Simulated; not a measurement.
Results of r²SCAN-D4 (plane waves, PAW) for 1T (CdI2-type) PdTe2.

Run with plane-wave cutoff 560 eV, 18×18×12 k mesh (along the axes of the cell as run), Fermi–Dirac smearing 0.05 eV, scalar-relativistic PAW data made under PBE.

Properties against volume:

Shape and atoms are relaxed at each volume.

```json
[
 {"V (Å³/atom)": "23.583", "P (GPa)": "2.77", "c (Å)": "5.055", "a (Å)": "4.020"},
 {"V (Å³/atom)": "24.074", "P (GPa)": "1.27", "c (Å)": "5.114", "a (Å)": "4.038"},
 {"V (Å³/atom)": "24.566", "P (GPa)": "0.01", "c (Å)": "5.175", "a (Å)": "4.055"},
 {"V (Å³/atom)": "25.057", "P (GPa)": "-1.02", "c (Å)": "5.240", "a (Å)": "4.070"},
 {"V (Å³/atom)": "25.548", "P (GPa)": "-1.81", "c (Å)": "5.313", "a (Å)": "4.081"}
]
```

Note: the bulk modulus comes from volumes at which shape and atoms were relaxed.

The program is a first-principles code.
